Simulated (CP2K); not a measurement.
# A workflow on CH4O (methanol), part 2 of 2

CP2K 2026.2. Earlier steps stand in the parts before.

## 4. Energy and forces at r2SCAN/def2-SVP (ngrids 3) (run 3)

calc.inp reads:

```
&FORCE_EVAL
   METHOD QS
   &DFT
      BASIS_SET_FILE_NAME ./def2_svp.basis
      POTENTIAL_FILE_NAME POTENTIAL
      &QS
         METHOD GAPW
         EPS_DEFAULT 1.0E-10
      &END QS
      &MGRID
         CUTOFF 280
         REL_CUTOFF 50
         NGRIDS 3
      &END MGRID
      &POISSON
         PERIODIC NONE
         POISSON_SOLVER MULTIPOLE
      &END POISSON
      &SCF
         SCF_GUESS ATOMIC
         EPS_SCF 1.0E-06
         MAX_SCF 150
         ADDED_MOS 5
         &DIAGONALIZATION
            ALGORITHM STANDARD
         &END DIAGONALIZATION
         &MIXING
            METHOD DIRECT_P_MIXING
            ALPHA 0.4
         &END MIXING
      &END SCF
      &XC
         &XC_FUNCTIONAL
            &MGGA_X_R2SCAN
            &END MGGA_X_R2SCAN
            &MGGA_C_R2SCAN
            &END MGGA_C_R2SCAN
         &END XC_FUNCTIONAL
      &END XC
      &PRINT
         &MOMENTS
            PERIODIC F
            REFERENCE COM
            MAX_MOMENT 1
         &END MOMENTS
         &MO ON
            ENERGIES T
            OCCUPATION_NUMBERS T
            NDIGITS 6
            &EACH
               QS_SCF 0
            &END EACH
            ADD_LAST NUMERIC
         &END MO
         &HIRSHFELD OFF
         &END HIRSHFELD
      &END PRINT
   &END DFT
   &SUBSYS
      &CELL
         ABC 8.7 9 9.2
         PERIODIC NONE
      &END CELL
      &COORD
         C     -0.088400    -0.207400    -0.275700
         O     -0.165000     0.316500     1.030100
         H     -0.864700    -0.968400    -0.360900
         H      0.878800    -0.683600    -0.479200
         H     -0.272700     0.554400    -1.043400
         H      0.512100     0.988500     1.129100
      &END COORD
      &TOPOLOGY
         &CENTER_COORDINATES
         &END CENTER_COORDINATES
      &END TOPOLOGY
      &KIND C
         BASIS_SET def2-SVP
         POTENTIAL ALL
      &END KIND
      &KIND O
         BASIS_SET def2-SVP
         POTENTIAL ALL
      &END KIND
      &KIND H
         BASIS_SET def2-SVP
         POTENTIAL ALL
      &END KIND
   &END SUBSYS
   &PRINT
      &FORCES ON
      &END FORCES
   &END PRINT
&END FORCE_EVAL

&GLOBAL
   PROJECT calc
   RUN_TYPE ENERGY_FORCE
   PRINT_LEVEL MEDIUM
&END GLOBAL
```

Run with:

```console
$ OMP_NUM_THREADS=1 cp2k.psmp -i calc.inp -o calc.out
```

Standard output:

```text
CP2K| version string:                                       CP2K version 2026.2
[...]
 GLOBAL| Method name                                                        CP2K
[...]
 GLOBAL| Run type                                                   ENERGY_FORCE
[...]
 DFT| Spin restricted Kohn-Sham (RKS) calculation                            RKS
 DFT| Multiplicity                                                             1
[...]
 DFT| Charge                                                                   0
[...]
 FUNCTIONAL| MGGA_X_R2SCAN:
[...]
 FUNCTIONAL| MGGA_C_R2SCAN:
[...]
 QS| Method:                                                                GAPW
[...]
 QS| Density cutoff [a.u.]:                                                140.0
[...]
 QS| Relative density cutoff [a.u.]:                                        25.0
[...]
                             - Atoms:                                          6
[...]
                             - Spherical basis functions:                     48
[...]
 Number of electrons:                                                         18
[...]
     1 P_Mix/Diag. 0.40E+00    0.7     0.49368843      -115.7324946527 -1.16E+02
[...]
    12 DIIS/Diag.  0.16E-05    0.8     0.00000070      -115.5612379460  1.94E-10
  *** SCF run converged in    12 steps ***
[...]
  Overlap energy of the core charge distribution:               0.00000239118664
  Self energy of the core charge distribution:               -107.66476268239731
  Core Hamiltonian energy:                                    -11.56643503130176
  Hartree energy:                                              34.86857854528639
  Exchange-correlation energy:                                 -7.02698179324649
[...]
                     Mulliken Population Analysis
 #  Atom  Element  Kind  Atomic population                           Net charge
       1     C        1          5.878547                              0.121453
       2     O        2          8.362948                             -0.362948
       3     H        3          0.962718                              0.037282
       4     H        3          0.984729                              0.015271
       5     H        3          0.984502                              0.015498
       6     H        3          0.826557                              0.173443
 # Total charge                             18.000000                 -0.000000
[...]
  Dipole moment [Debye]
    X=  0.1123970E+01 Y=  0.5533888E+00 Z= -0.1067118E+01  Total=      1.6456878
  Decoupling Energy:                                               0.0001881536
 ENERGY| Total FORCE_EVAL ( QS ) energy [hartree]           -115.561237946047186
 FORCES| Atomic forces [hartree/bohr]
 FORCES|   Atom     x               y               z               |f|
 FORCES|      1  9.68485226E-04  5.25662018E-03  1.03441143E-02   1.16434840E-02
 FORCES|      2 -8.59146921E-03 -6.71614246E-03 -6.06945219E-04   1.09219181E-02
 FORCES|      3 -4.34555480E-03 -4.66478399E-03 -1.44766675E-03   6.53756799E-03
 FORCES|      4  5.85558716E-03 -3.61585584E-03 -3.00490116E-03   7.50944374E-03
 FORCES|      5 -1.06543604E-03  3.76361866E-03 -6.40497011E-03   7.50490649E-03
 FORCES|      6  4.22169161E-03  3.49337940E-03 -1.00748701E-03   5.57148183E-03
 FORCES| Sum    -2.95669605E-03 -2.48316404E-03 -2.12785598E-03
 FORCES| Total atomic force                                       4.40861954E-03
[...]
```

It took 12 s on 1 thread of Intel Xeon Gold 6455B (Sapphire Rapids), shared host; peak memory 0.52 GiB.

Runs 4 to 5 aren't shown in full; the table further down has their settings and results.

## 5. Energy and gradient at r2SCAN/def2-SVP (ngrids 6) (run 6)

job.inp reads:

```
&GLOBAL
  PROJECT job
  RUN_TYPE ENERGY_FORCE
  PRINT_LEVEL MEDIUM
&END GLOBAL

&FORCE_EVAL
  METHOD Quickstep
  &DFT
    BASIS_SET_FILE_NAME ./def2_svp.basis
    POTENTIAL_FILE_NAME POTENTIAL
    CHARGE 0
    MULTIPLICITY 1
    &QS
      METHOD GAPW
      EPS_DEFAULT 1.0E-10
    &END QS
    &MGRID
      CUTOFF 280
      REL_CUTOFF 50
      NGRIDS 6
    &END MGRID
    &POISSON
      PERIODIC NONE
      POISSON_SOLVER MULTIPOLE
    &END POISSON
    &SCF
      SCF_GUESS ATOMIC
      EPS_SCF 1.0E-06
      MAX_SCF 150
      ADDED_MOS 5
      &DIAGONALIZATION
        ALGORITHM STANDARD
      &END DIAGONALIZATION
      &MIXING
        METHOD DIRECT_P_MIXING
        ALPHA 0.4
      &END MIXING
    &END SCF
    &XC
      &XC_FUNCTIONAL
        &MGGA_X_R2SCAN
        &END MGGA_X_R2SCAN
        &MGGA_C_R2SCAN
        &END MGGA_C_R2SCAN
      &END XC_FUNCTIONAL
    &END XC
    &PRINT
      &MOMENTS
        PERIODIC F
        REFERENCE COM
        MAX_MOMENT 1
      &END MOMENTS
      &MO ON
        ENERGIES T
        OCCUPATION_NUMBERS T
        NDIGITS 6
        &EACH
          QS_SCF 0
        &END EACH
        ADD_LAST NUMERIC
      &END MO
      &HIRSHFELD OFF
      &END HIRSHFELD
    &END PRINT
  &END DFT
  &SUBSYS
    &CELL
      ABC [angstrom] 8.7 9 9.2
      PERIODIC NONE
    &END CELL
    &COORD
      C     -0.088400    -0.207400    -0.275700
      O     -0.165000     0.316500     1.030100
      H     -0.864700    -0.968400    -0.360900
      H      0.878800    -0.683600    -0.479200
      H     -0.272700     0.554400    -1.043400
      H      0.512100     0.988500     1.129100
    &END COORD
    &TOPOLOGY
      &CENTER_COORDINATES
      &END CENTER_COORDINATES
    &END TOPOLOGY
    &KIND C
      BASIS_SET def2-SVP
      POTENTIAL ALL
    &END KIND
    &KIND O
      BASIS_SET def2-SVP
      POTENTIAL ALL
    &END KIND
    &KIND H
      BASIS_SET def2-SVP
      POTENTIAL ALL
    &END KIND
  &END SUBSYS
  &PRINT
    &FORCES ON
    &END FORCES
  &END PRINT
&END FORCE_EVAL
```

Run with:

```console
$ OMP_NUM_THREADS=1 cp2k.psmp -i job.inp -o job.out
```

Standard output:

```text
CP2K| version string:                                       CP2K version 2026.2
[...]
 GLOBAL| Method name                                                        CP2K
[...]
 GLOBAL| Run type                                                   ENERGY_FORCE
[...]
 DFT| Spin restricted Kohn-Sham (RKS) calculation                            RKS
 DFT| Multiplicity                                                             1
[...]
 DFT| Charge                                                                   0
[...]
 FUNCTIONAL| MGGA_X_R2SCAN:
[...]
 FUNCTIONAL| MGGA_C_R2SCAN:
[...]
 QS| Method:                                                                GAPW
[...]
 QS| Density cutoff [a.u.]:                                                140.0
[...]
 QS| Relative density cutoff [a.u.]:                                        25.0
[...]
                             - Atoms:                                          6
[...]
                             - Spherical basis functions:                     48
[...]
 Number of electrons:                                                         18
[...]
     1 P_Mix/Diag. 0.40E+00    0.7     0.49368843      -115.7324946527 -1.16E+02
[...]
    12 DIIS/Diag.  0.16E-05    0.8     0.00000070      -115.5612379460  1.94E-10
  *** SCF run converged in    12 steps ***
[...]
  Overlap energy of the core charge distribution:               0.00000239118664
  Self energy of the core charge distribution:               -107.66476268239731
  Core Hamiltonian energy:                                    -11.56643503130176
  Hartree energy:                                              34.86857854528639
  Exchange-correlation energy:                                 -7.02698179324649
[...]
                     Mulliken Population Analysis
 #  Atom  Element  Kind  Atomic population                           Net charge
       1     C        1          5.878547                              0.121453
       2     O        2          8.362948                             -0.362948
       3     H        3          0.962718                              0.037282
       4     H        3          0.984729                              0.015271
       5     H        3          0.984502                              0.015498
       6     H        3          0.826557                              0.173443
 # Total charge                             18.000000                 -0.000000
[...]
  Dipole moment [Debye]
    X=  0.1123970E+01 Y=  0.5533888E+00 Z= -0.1067118E+01  Total=      1.6456878
  Decoupling Energy:                                               0.0001881536
 ENERGY| Total FORCE_EVAL ( QS ) energy [hartree]           -115.561237946047186
 FORCES| Atomic forces [hartree/bohr]
 FORCES|   Atom     x               y               z               |f|
 FORCES|      1  9.68485226E-04  5.25662018E-03  1.03441143E-02   1.16434840E-02
 FORCES|      2 -8.59146921E-03 -6.71614246E-03 -6.06945219E-04   1.09219181E-02
 FORCES|      3 -4.34555480E-03 -4.66478399E-03 -1.44766675E-03   6.53756799E-03
 FORCES|      4  5.85558716E-03 -3.61585584E-03 -3.00490116E-03   7.50944374E-03
 FORCES|      5 -1.06543604E-03  3.76361866E-03 -6.40497011E-03   7.50490649E-03
 FORCES|      6  4.22169161E-03  3.49337940E-03 -1.00748701E-03   5.57148183E-03
 FORCES| Sum    -2.95669605E-03 -2.48316404E-03 -2.12785598E-03
 FORCES| Total atomic force                                       4.40861954E-03
[...]
```

Wall time 11 s (1 thread of Intel Xeon Gold 6455B (Sapphire Rapids), shared host); peak memory 0.52 GiB.

## 6. All runs side by side

| run | level | ngrids | energy (Eh) | dipole moment (D) | HOMO energy (eV) | LUMO energy (eV) | wall time |
| --- | --- | --- | --- | --- | --- | --- | --- |
| 1 | r2SCAN/def2-SVP (ngrids 1) | 1 | -115.561238 | 1.65 | -6.17 | 1.82 | 13 s |
| 2 | r2SCAN/def2-SVP (ngrids 2) | 2 | -115.561238 | 1.65 | -6.17 | 1.82 | 12 s |
| 3 | r2SCAN/def2-SVP (ngrids 3) | 3 | -115.561238 | 1.65 | -6.17 | 1.82 | 12 s |
| 4 | r2SCAN/def2-SVP (ngrids 4) | 4 | -115.561238 | 1.65 | -6.17 | 1.82 | 12 s |
| 5 | r2SCAN/def2-SVP (ngrids 5) | 5 | -115.561238 | 1.65 | -6.17 | 1.82 | 12 s |
| 6 | r2SCAN/def2-SVP (ngrids 6) | 6 | -115.561238 | 1.65 | -6.17 | 1.82 | 11 s |

## 7. Outcome

What follows sums up all 2 parts.

| quantity | value |
| --- | --- |
| run 6, r2SCAN/def2-SVP: total energy | -115.56124 Eh |
| run 6, r2SCAN/def2-SVP: dipole moment | 1.65 D |
| run 6, r2SCAN/def2-SVP: HOMO energy | -6.17 eV |
| run 6, r2SCAN/def2-SVP: LUMO energy | 1.82 eV |
| run 6, r2SCAN/def2-SVP: HOMO–LUMO gap | 7.99 eV |

Of the runs within 0.1 mEh of the first, run 6 is fastest: 11 s against 13 s. The total energy agrees within 0.001 eV over the runs. All runs together took 72 s, the longest 13 s.
